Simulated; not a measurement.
Ideal-gas functions of AlClHO (`[O][AlH][Cl]`) radical at 400 K and 1 bar, from a frequency run at PBE0-D4/def2-TZVP.

Molar mass 79.44 g/mol, point group Cs (symmetry number 1), electronic degeneracy 2, moments of inertia 20.04, 130.553, 150.593 u Å². Harmonic wavenumbers (cm⁻¹, unscaled): 170, 455, 528, 588, 823, 2002.

Use S(trans) = R[1.5 ln M + 2.5 ln T − 1.1517]; rotational temperatures θ = 24.2544 K / I; S(rot) = R[ln(√π/σ · √(T³/θAθBθC)) + 1.5]; for each mode x = 1.438777 ν̃/T, S = R[x/(eˣ − 1) − ln(1 − e⁻ˣ)] and H = RT x/(eˣ − 1); 1 cm⁻¹ = 0.0119627 kJ/mol; R = 8.31446 J/(mol·K).

Problem. By hand: the entropy, in J/(mol·K).

Solution. Translation 169.5. Rotation: θ = 1.2103, 0.1858, 0.1611 K, giving 105.7. Vibration, mode by mode: 12.53, 5.09, 4.13, 3.48, 1.79, 0.05, in all 27.1. Electronic 5.8. Sum 308.1 J/(mol·K).

Problem. By hand: H − E and G − E in kJ/mol, counted from the electronic energy.

Solution. Zero-point energy ½ × 4566 × 0.0119627 = 27.3; thermal vibration 6.4; translation, rotation and pV give 4 RT = 13.3. H − E = 47.0 kJ/mol, and G − E = 47.0 − 400 × 308.1/1000 = -76.2 kJ/mol.

Vibration gives 9 % of the entropy.

Wall times of runs on this molecule (4 atoms): PBE0-D4/def2-TZVP relaxation, 26 s; PBE0-D4/def2-TZVP vibrational analysis, 33 s. They ran on 2 threads (processor not recorded). The program was a development build.
